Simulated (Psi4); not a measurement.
**Al2H6 ((H2Al-mu-H)2): OREMP2/6-31G (sfX2C, density fitting, density fitting for correlation, ints tolerance 1e-08)**

Wanted: a single-point energy of Al2H6 ((H2Al-mu-H)2). 

The calculation is run with Psi4 1.11.

### 1 Starting point

Al2H6: 8 atoms, total charge 0, spin state singlet. The shape comes from GFN2-xTB, which is rough for such elements, and wasn't checked as a minimum.

Some angles: Al1–Al5–H4 45.3°, Al1–Al5–H6 149.7°, Al1–Al5–H7 87.6°, Al5–Al1–H8 45.3°, H2–Al1–Al5 150.1°, H3–Al1–Al5 87.5°, H4–Al5–H6 117.4°, H4–Al5–H7 106.0°, H6–Al5–H7 122.7°, H2–Al1–H3 122.4°.

### 2 A single-point energy at OREMP2/6-31G (sfX2C, density fitting, density fitting for correlation, ints tolerance 1e-08)

input.in reads:

```
memory 1.6 GB

molecule {
  Al    -0.352220     0.504670    -1.140050
  H     -0.405500     1.657990    -2.182450
  H     -1.047740    -0.865200    -1.376770
  H     -0.714070     0.919060     0.615110
  Al     0.405410    -0.405650     1.163050
  H      1.156470    -0.196140     2.508820
  H     -0.298360    -1.740920     0.792220
  H      1.256010     0.126190    -0.379940
  symmetry c1
}

set {
  basis 6-31G
  reference rhf
  scf_type df
  freeze_core true
  cc_type df
  ints_tolerance 1e-08
  relativistic x2c
}

E = energy("oremp2")
```

Run with:

```sh
psi4 -i input.in -o input.out -n 1
```

input.out:

```text
Psi4 1.11 release

Relativistic analytic gradients are not implemented yet, re-routing to finite differences.
    For method 'OREMP2', SCF Algorithm Type (re)set to DISK_DF.

   => Loading Basis Set <=

    Name: 6-31G
    Role: ORBITAL
    Keyword: BASIS

         ---------------------------------------------------------
                                   SCF
                              RHF Reference
                        1 Threads,   1525 MiB Core
         ---------------------------------------------------------

  ==> Geometry <==

    Molecular point group: c1
    Full point group: C1

    Geometry (in Angstrom), charge = 0, multiplicity = 1:

       Center              X                  Y                   Z               Mass
    ------------   -----------------  -----------------  -----------------  -----------------
         AL          -0.375241849584     0.461811877312    -1.150004758555    26.981538530000
         H           -0.428521849584     1.615131877312    -2.192404758555     1.007825032230
         H           -1.070761849584    -0.908058122688    -1.386724758555     1.007825032230
[... 4 lines of this table left out ...]
         H            1.232988150416     0.083331877312    -0.389894758555     1.007825032230

  Running in c1 symmetry.

[... 82 lines left out ...]
    WARNING: The X2C and Dirac Hamiltonians have substatially different eigenvalues!
[... 23 lines left out ...]
   @DF-RHF iter   1:  -487.96385477308257   -7.43835e-01   2.48002e-03 DIIS/ADIIS
[... 2 lines left out ...]
   @DF-RHF iter   4:  -487.97870404922242   -2.97149e-05   1.00409e-05 DIIS
[... 2 lines left out ...]
   @DF-RHF iter   7:  -487.97870433986037   -4.13706e-10   5.81219e-08 DIIS
[... 28 lines left out ...]
    Final Occupation by Irrep:
[... 10 lines left out ...]
    One-Electron Energy =                -832.5847418764471968
[... 16 lines left out ...]
 Dipole X            :          0.3306975           -0.1859853            0.1447122
[... 49 lines left out ...]
  DIE_IF_NOT_CONVERGED          => (empty)
[... 28 lines left out ...]
  MAX_MOGRAD_CONVERGENCE        => (empty)
[... 55 lines left out ...]
  RMS_MOGRAD_CONVERGENCE        => (empty)
[... 17 lines left out ...]
	For this residual convergence, default PCG convergence is:     1.00e-07
[... 31 lines left out ...]
	DF-MP2 Total Energy (a.u.)         :  -488.06925736173019
[... 19 lines left out ...]
 ==============================================================================
 ======================== DF-OREMP ITERATIONS ARE CONVERGED ===================
 ==============================================================================

	Computing DF-REMP energy using optimized MOs...
	=======================================================================
	Nuclear Repulsion Energy (a.u.)    :    78.02457507567922
	SCF Energy (a.u.)                  :  -487.97870433987305
	REF Energy (a.u.)                  :  -487.97672347988316
	DF-REMP Correlation Energy (a.u.)  :    -0.12229934299419
	DF-REMP Total Energy (a.u.)        :  -488.06925736173019
	=======================================================================

	=======================================================================
	================ DF-OREMP FINAL RESULTS ===============================
	=======================================================================
	Nuclear Repulsion Energy (a.u.)    :    78.02457507567922
	DF-HF Energy (a.u.)                :  -487.97870433987305
	REF Energy (a.u.)                  :  -487.97672347988316
	DF-OREMP Correlation Energy (a.u.) :    -0.12031850198298
	Edforemp - Eref (a.u.)             :    -0.12229936197286
	DF-OREMP Total Energy (a.u.)       :  -488.09902284185603
	=======================================================================

	total time  =          5 seconds =       0.08 minutes

    Psi4 run time: 0:00:06.62
```

Wall time 8.1 s (1 thread of Intel Xeon Platinum 8259CL at 2.50GHz (Skylake/Cascade Lake), shared host); peak memory 0.2 GiB.

### 3 Outcome

Level: OREMP2/6-31G (sfX2C, density fitting, density fitting for correlation, ints tolerance 1e-08), 10 core orbitals frozen.

| quantity | value |
| --- | --- |
| total energy | -488.09902 Eh |
| HOMO energy (Hartree–Fock orbitals) | -11.22 eV |
| LUMO energy (Hartree–Fock orbitals) | 1.58 eV |
| HOMO–LUMO gap (Hartree–Fock orbitals) | 12.80 eV |
| correlation energy (10 core orbitals frozen) | -120.3 mEh |
